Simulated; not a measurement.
Bonds to the group Y in Y-Bi(OH)2. Gas-phase values, no solvent. Each species was relaxed from one start; no search for lower structures was made at this level. In the def2 sets, heavy atoms carry core potentials. Strings in code marks are SMILES. Quantity: electronic energy of homolysis of the metal–ligand bond (relaxed doublet parts, no counterpoise, zero-point or spin–orbit term). Level 1: PBE-D3(BJ)/def2-TZVP // PBE0-D3(BJ)/def2-SVP. Level 2: frozen-core CCSD(T)/def2-TZVPP // PBE0-D3(BJ)/def2-SVP.

```
case                                                                                       level 1 (kcal/mol)  level 2 (kcal/mol)
-----------------------------------------------------------------------------------------  ------------------  ------------------
tert-butyl: `C[C](C)(C)[Bi]([OH])[OH]`                                                                   49.1                53.3
isopropyl: `C[CH](C)[Bi]([OH])[OH]`                                                                      50.4                52.5
n-butyl: `CCC[CH2][Bi]([OH])[OH]`                                                                        54.6                55.3
but-3-enyl: `C=CC[CH2][Bi]([OH])[OH]`                                                                    54.8                55.4
trifluoromethyl: `[OH][Bi]([OH])[C](F)(F)F` (H–O–Bi–O torsion 59°, O–Bi–O–H torsion -57°)                54.8                54.0
methyl: `[CH3][Bi]([OH])[OH]` (O–Bi–O–H torsion 65°, O–Bi–O–H torsion -65°)                              58.8            withheld
vinyl: `C=[CH][Bi]([OH])[OH]`                                                                            65.1                65.5
phenyl: `[OH][Bi]([OH])[c]1ccccc1`                                                                       65.3                69.1
```

Fit level 2 = a + b·x to the 7 complete rows by least squares, with x = level 1 in kcal/mol. Give a, b and the rms residual, and predict the withheld value.

Means of the 7 rows: x̄ = 56.3, ȳ = 57.871 kcal/mol. Σ(x − x̄)² = 252.48 and Σ(x − x̄)(y − ȳ) = 246.68, so b = 0.977 and a = ȳ − b·x̄ = 2.87 kcal/mol. The rms residual is 1.72 kcal/mol. At x = 58.8 the line gives 60.3 kcal/mol. The run for methyl: `[CH3][Bi]([OH])[OH]` (O–Bi–O–H torsion 65°, O–Bi–O–H torsion -65°) gave 57.2 kcal/mol, so the line is off by 3.1 kcal/mol, within twice the rms residual.

Codes: unnamed code.
